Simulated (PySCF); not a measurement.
## Assigning NMR signals

Geometry (Å), atoms numbered from 1 in this order:
```xyz
13

C    -2.5875    0.5494    0.2069
C    -1.5137   -0.1472   -0.1510
C    -0.1650    0.1941    0.2382
C     0.9105   -0.5049   -0.1207
C     2.3077   -0.1708    0.2714
H    -3.5805    0.2682   -0.0996
H    -2.5092    1.4311    0.8222
H    -1.6208   -1.0288   -0.7702
H    -0.0536    1.0747    0.8582
H     0.7964   -1.3853   -0.7411
H     2.3375    0.7221    0.8909
H     2.7541   -0.9981    0.8240
H     2.9197   -0.0039   -0.6154
```

Non-relativistic Hamiltonian, no solvent, fast rotation and ring inversion assumed for equivalent nuclei, one conformer. J: B3LYP/pcJ-1 (without the spin–dipole term); coordinates at the GFN2-xTB level; shieldings: GIAO PBE0/pcSseg-1; PySCF.

Chemical shifts δ = σref − σ; ¹³C (σ = 186.93 ppm), ¹H (σ = 31.72 ppm) against TMS, all at this level.

Problem. Assign these signals to the numbered atoms. ¹³C{¹H} NMR (computed): δ 145.7, 140.3, 139.2, 121.4, 22.5.

Solution. 
```tsv
δ (ppm)	atoms	environment	reason
145.7	C2	alkene CH	an sp2 carbon of a C=C bond
140.3	C3	alkene CH	–
139.2	C4	alkene CH	–
121.4	C1	terminal =CH2 carbon	the olefinic region
22.5	C5	allylic methyl carbon	a saturated carbon with 1 carbon neighbour and no heteroatom attached
```

C3 and C4 lie closer than the usual error of such a calculation, so a measured spectrum could show them in the other order.

Problem. Assign these signals to the numbered atoms. ¹H NMR (600 MHz, computed): δ 6.53 (ddd, J = 17.7, 11.5, 10.7 Hz, 1H), 6.35 (m, 1H), 5.97 (dq, J = 15.4, 7.6 Hz, 1H), 5.36 (dq, J = 17.7, 1.2 Hz, 1H), 5.24 (d of quint, J = 11.5, 1.2 Hz, 1H), 1.95 (ddt, J = 7.6, 2.1, 1.3 Hz, 3H).

Solution. 
6.53 → H8, hydrogen on an alkene CH: a vinylic proton, deshielded by the sp2 carbon and the C=C anisotropy
6.35 → H9, hydrogen on an alkene CH
5.97 → H10, hydrogen on an alkene CH
5.36 → H7, hydrogen on a terminal =CH2 carbon: attached to an sp2 carbon and in the plane of the double bond
5.24 → H6, hydrogen on a terminal =CH2 carbon
1.95 → H11/H12/H13, hydrogen on an allylic methyl carbon: allylic position

H7 and H6 lie closer than the usual error of such a calculation, so a measured spectrum could show them in the other order.

Splittings below 1 Hz are ignored in the labels, and close J values are merged. Unscaled 3J(H,H) at this level run about 10 % above measured values. Shifts are as computed. Against solution values, carbons near 30 ppm lie about +3 ppm off and those near 130 ppm about +5 ppm. Of 1211 compounds with measured shifts, 218 miss one by over three times the rms of a fit or turn the order of signals round; such compounds aren't used in these exercises.

Wall time of the runs with 13 atoms in the input: PBE0/pcSseg-1 NMR shielding, 14 s; B3LYP/pcJ-1 indirect spin-spin coupling, 29 s. They ran on one thread (processor not recorded). Each time covers all that its run computed.
